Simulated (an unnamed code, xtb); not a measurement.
**Relative energy of two structures of H5Si3**

Structure a is `[SiH]1[SiH2][SiH2]1`, a doublet and structure b is a doublet given by its coordinates. Both are isolated molecules in the gas phase, relaxed with PBE0-D3(BJ)/def2-SVP.

a (Å):

```
atom    x (Å)    y (Å)    z (Å)
  Si  -1.7296   0.3319  -1.2885
  Si   0.0931  -1.0391  -1.6924
  Si  -0.1619   0.0972   0.4002
   H  -2.8066  -0.6480  -0.8877
   H  -0.0267  -2.5173  -1.8564
   H   1.2842  -0.4959  -2.4083
   H   0.9241   1.1096   0.5485
   H  -0.4588  -0.5916   1.6901
```

b (Å):

```yaml
atoms:
  - { symbol: Si, position_ang: [-0.1685, -0.2488, 1.0531] }
  - { symbol: Si, position_ang: [0.5239, 0.5371, -0.9797] }
  - { symbol: Si, position_ang: [-1.8052, -0.8218, -0.5697] }
  - { symbol: H, position_ang: [0.4281, 1.9857, -1.3204] }
  - { symbol: H, position_ang: [0.7286, -1.2989, 1.6193] }
  - { symbol: H, position_ang: [-0.7818, -0.0214, -1.7712] }
  - { symbol: H, position_ang: [1.6011, -0.1519, -1.7468] }
  - { symbol: H, position_ang: [-0.4405, 0.8324, 2.0455] }
```

Close contacts (Å): Si1–Si2 2.29, Si1–Si3 2.37, Si2–Si3 2.73, Si1–H5 1.49, Si1–H8 1.49, Si2–H4 1.49, Si2–H6 1.63, Si2–H7 1.49, Si3–H6 1.77.

Energies in hartree; the thermal terms are from PBE0-D3(BJ)/def2-SVP harmonic frequencies (ideal gas, rigid rotor, one conformer each, 200 K, 1 atm) and include the zero-point energy:

```
                              a           b
E, CCSD(T)/def2-SVP  −869.693436  −869.685625
  zero-point energy     0.040651     0.041347
       H(200 K) − E     0.044316     0.044903
       G(200 K) − E     0.022544     0.023214
```

Question: Work out ΔE, ΔE₀, ΔH and ΔG for a → b in kcal/mol (1 Eh = 627.51 kcal/mol) and the equilibrium ratio [b]/[a].

Answer: 1. ΔE = −869.685625 − (−869.693436) = +0.007811 Eh = +4.90 kcal/mol.
2. ΔE₀ = ΔE + ΔZPE = +0.007811 + (+0.000696) Eh = +5.34 kcal/mol.
3. ΔH = ΔE + (+0.000587) Eh = +5.27 kcal/mol.
4. ΔG = ΔE + (+0.000670) Eh = +5.32 kcal/mol, so ΔS = (ΔH − ΔG)/T = −1.1 J/(mol K).
5. kT = 0.6334 mEh, so K = [b]/[a] = exp(−ΔG/kT) = exp(−13.39) ≈ 1.5 × 10^−6.

Structure a is favoured at this temperature. An error of 1 kcal/mol in ΔG would change K by a factor of 12. Mirror images and further conformers aren't counted.

Other levels gave ΔE = +6.4 (PBE0-D3(BJ)/def2-SVP); +6.1 (HF/def2-SVP); +6.1 (MP2/def2-SVP) kcal/mol. Open shells are spin-unrestricted. The correlated steps freeze 15 core orbitals. Programs: unnamed code.

The unnamed code was a development build.
